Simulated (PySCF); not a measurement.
Gas-phase reaction: Al2H6 + 3 CH3COOH = 2 Al(CH3)2OH + 4 H + 2 CO2

Method: PySCF energies plus ideal-gas RRHO corrections (1 bar). † marks an energy on the PBE0/def2-TZVP geometry and frequencies; other levels use their own. MP2 freezes the core. 6-31G* has spherical d functions here. Open shells (unrestricted): H (multiplicity 2); the rest are closed-shell singlets. B3LYP is the form with VWN-RPA correlation. Methyl groups turn as free rotors in Al(CH3)2OH. Al2H6, Al(CH3)2OH: computed as isolated molecules; such fragments, hydroxides, amides, oligomers or adducts are transient or little studied in the gas. MP2 isn't extrapolated to the basis-set limit; its ΔH°(298 K) is 435.5 kJ in def2-SVP and 417.5 kJ in def2-TZVPP. The harmonic model lacks anharmonicity and excited electronic states, which grow with temperature; levels with a mode under 35 cm⁻¹ are left out. Internal rotation in CH3COOH is treated as a harmonic vibration of one conformer, which makes the entropy rough.

```csv
level,"ΔE electronic, kJ","ΔH°(298 K), kJ","ΔS°(298 K), J/K","ΔG°(1800 K), kJ"
B3LYP/6-31G*,649,578,437,-269
BLYP/def2-TZVP†,551,480,437,-371
HF/6-31G*,450,367,445,-505
M06-2X/def2-TZVP†,558,487,437,-364
MP2/def2-TZVPP†,489,418,437,-433
PBE/def2-SVP,619,551,437,-298
PBE0/def2-SVP†,639,567,437,-283
r2SCAN/def2-TZVP†,578,506,437,-344
LDA/def2-TZVP†,745,674,437,-177
ωB97M-V/def2-TZVP†,597,525,437,-325
```
ΔH° is lowest at HF/6-31G* and highest at LDA/def2-TZVP†. No reference value is set beside these.
